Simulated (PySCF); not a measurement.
# doublet C2H7P+: levels of theory compared

Aim: a comparison of 4 runs (U-revPBE/6-311+G**, UBLYP/6-311+G**, UPBE/6-311+G**, USVWN5/6-311+G**) of doublet C2H7P+. The job is set up through a Python script.

Program for the calculation: PySCF 2.14.0.

2 further runs of the same task are left out: 2 set aside as unsound or not needed.

## 1. The system as given

The species is C2H7P+ (10 atoms), meant as a doublet with charge +1. SMILES of the parent species: `CPC`. The coordinates come from a GFN2-xTB relaxation. That shape belongs to the parent species and isn't relaxed for this state.

Bond lengths: C1–P2 1.853 Å, P2–C3 1.853 Å, C1–H4 1.089 Å, C1–H5 1.088 Å, C1–H6 1.089 Å, P2–H7 1.403 Å, C3–H8 1.089 Å, C3–H9 1.088 Å, C3–H10 1.089 Å. Some angles: C1–P2–C3 98.4°, C1–P2–H7 95.3°, C3–P2–H7 95.3°, P2–C1–H4 111.5°, P2–C1–H5 109.1°, P2–C1–H6 108.8°, P2–C3–H8 108.8°, P2–C3–H9 109.0°, P2–C3–H10 111.5°, H4–C1–H5 109.6°.

## 2. The energy at U-revPBE/6-311+G(d,p) (run 1)

File job.py:

```python
from pyscf import gto, dft

system = gto.M(
    atom='''
C     -0.933150     0.560290    -0.901790
P      0.658740     0.877670    -0.008400
C      0.642260    -0.602640     1.105980
H     -0.999790    -0.471130    -1.243900
H     -1.002280     1.232750    -1.754260
H     -1.762610     0.772220    -0.228410
H      1.475050     0.293710    -0.988620
H     -0.103360    -0.448110     1.884880
H      1.617230    -0.702140     1.578280
H      0.407910    -1.512620     0.556230
''',
    spin=1,
    basis='6-311+g**',
    charge=1,
    verbose=3,
    max_memory=1860,
)

ks = dft.UKS(system, xc='revpbe')
ks.conv_tol = 1e-10
ks.grids.level = 5
ks.kernel()
if not ks.converged:
    ks = ks.newton().run(ks.mo_coeff, ks.mo_occ)

energy = ks.e_tot
print(f'total energy: {energy:.8f} hartree')
```

The run is started by

```sh
$ OMP_NUM_THREADS=1 python job.py
```

Output:

```text
WARN: HOMO -0.269797696615918 >= LUMO -0.269797696615926

converged SCF energy = -421.38510264022  <S^2> = 0.75226892  2S+1 = 2.0022676
total energy: -421.38510264 hartree
```

Run time: 50 s. Hardware: 1 thread of Arm Neoverse V2, shared host; peak memory 0.64 GiB.

## 3. The energy at UBLYP/6-311+G(d,p) (run 2)

File calc.py:

```python
from pyscf import gto, dft

mol = gto.Mole()
mol.atom = '''
C     -1.763398     1.058795    -1.704136
P      1.244838     1.658556    -0.015874
C      1.213696    -1.138825     2.089999
H     -1.889329    -0.890307    -2.350630
H     -1.894035     2.329560    -3.315071
H     -3.330850     1.459284    -0.431632
H      2.787441     0.555031    -1.868221
H     -0.195322    -0.846805     3.561907
H      3.056122    -1.326852     2.982517
H      0.770838    -2.858438     1.051122
'''
mol.verbose = 3
mol.basis = '6-311+g**'
mol.charge = 1
mol.unit = 'bohr'
mol.max_memory = 1860
mol.spin = 1
mol.build()

calc0 = dft.UKS(mol)
calc0.xc = 'blyp'
calc0.grids.level = 5
calc0.conv_tol = 1e-10
calc0.kernel()
if not calc0.converged:
    calc0 = calc0.newton().run(calc0.mo_coeff, calc0.mo_occ)

etot = calc0.e_tot
print('Final energy', etot)
```

The run is started by

```sh
$ OMP_NUM_THREADS=1 python calc.py
```

Output:

```text
WARN: HOMO -0.263910978971343 >= LUMO -0.26391097897135

converged SCF energy = -421.417851161183  <S^2> = 0.75148411  2S+1 = 2.0014836
Final energy -421.4178511611831
```

It took 50 s on 1 thread of Arm Neoverse V2, shared host; peak memory 0.65 GiB.

Run 3 isn't shown in full; the table further down has it.

## 4. The energy at USVWN5/6-311+G(d,p) (run 4)

File run.py:

```python
from pyscf import gto, dft

mol = gto.M(
    atom='''
C       -0.933150       0.560290      -0.901790
P        0.658740       0.877670      -0.008400
C        0.642260      -0.602640       1.105980
H       -0.999790      -0.471130      -1.243900
H       -1.002280       1.232750      -1.754260
H       -1.762610       0.772220      -0.228410
H        1.475050       0.293710      -0.988620
H       -0.103360      -0.448110       1.884880
H        1.617230      -0.702140       1.578280
H        0.407910      -1.512620       0.556230
''',
    basis='6-311+g**',
    max_memory=1860,
    verbose=4,
    spin=1,
    charge=1,
)

mf = dft.UKS(mol)
mf.xc = 'svwn'
mf.conv_tol = 1e-10
mf.grids.level = 5
mf.kernel()
if not mf.converged:
    mf = mf.newton().run(mf.mo_coeff, mf.mo_occ)

e_tot = mf.e_tot
print('E(%s) = %.9f' % ('SVWN5', e_tot))
```

The run is started by

```sh
$ OMP_NUM_THREADS=1 python run.py
```

Output:

```text
PySCF version 2.14.0

[... 110 lines left out ...]
converged SCF energy = -419.427928321813  <S^2> = 0.75127107  2S+1 = 2.0012707
E(SVWN5) = -419.427928322
```

It took 35 s on 1 thread of Arm Neoverse V2, shared host; peak memory 0.44 GiB.

## 5. The series

| run | level | energy (Eh) | HOMO energy (eV) | LUMO energy (eV) | ⟨S²⟩ | wall time |
| --- | --- | --- | --- | --- | --- | --- |
| 1 | U-revPBE/6-311+G** | -421.385103 | -13.77 | -12.06 | 0.752 | 50 s |
| 2 | UBLYP/6-311+G** | -421.417851 | -13.58 | -12.18 | 0.751 | 50 s |
| 3 | UPBE/6-311+G** | -421.192635 | -13.76 | -12.16 | 0.752 | 49 s |
| 4 | USVWN5/6-311+G** | -419.427928 | -13.66 | -12.48 | 0.751 | 35 s |

## 6. Summary of results

```
                                 quantity          value
                      run 4: total energy  -419.42793 Eh
run 4: HOMO energy (highest over α and β)      -13.66 eV
 run 4: LUMO energy (lowest over α and β)      -12.48 eV
                              run 4: ⟨S²⟩          0.751
```

Totals of different functionals can't be ranked against each other. All runs together took 3.1 min, the longest 50 s.
